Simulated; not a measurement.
A made-up structure of CCl2F (charge -1), closed shell:

F1  (1.129, 0.107, 0.915)
C2  (0.473, -0.272, -0.350)
Cl3  (-1.043, -0.865, 0.127)
Cl4  (-0.559, 1.030, -0.692)
(Å)

It is relaxed with PBE-D4/def2-SVPD and then PBE0-D4/def2-TZVPD. Atoms count as bonded within 1.22 times the sum of their covalent radii (H–H: 0.88 Å). The end point is not checked to be a true minimum.

Q: Does its bonding change? (Judge from chemistry; the calculation decides.)

A: Computed: Yes. Formed: none; broken: Cl3–Cl4.

Where it ends: The first stage lowers the energy by 3.67 eV in 7 steps. It ends as CCl₂F ([F][C]([Cl])[Cl]), total charge -1:
F1  (1.047, 0.098, 0.846)
C2  (0.438, -0.252, -0.325)
Cl3  (-1.087, -1.272, 0.323)
Cl4  (-0.398, 1.427, -0.843)
(Å)

Labels in which every atom is bracketed show which atoms are joined, not bond orders.

For scale, one of the runs: PBE0-D4/def2-TZVPD relaxation, 169 basis functions, launched by `dft run in.yaml --threads 2 --pin off --events-out ev --progress --plain --max-ram 4352MiB`. Hardware: 2 CPU threads of an AMD EPYC 7B13, shared host. Wall time about 20 s.
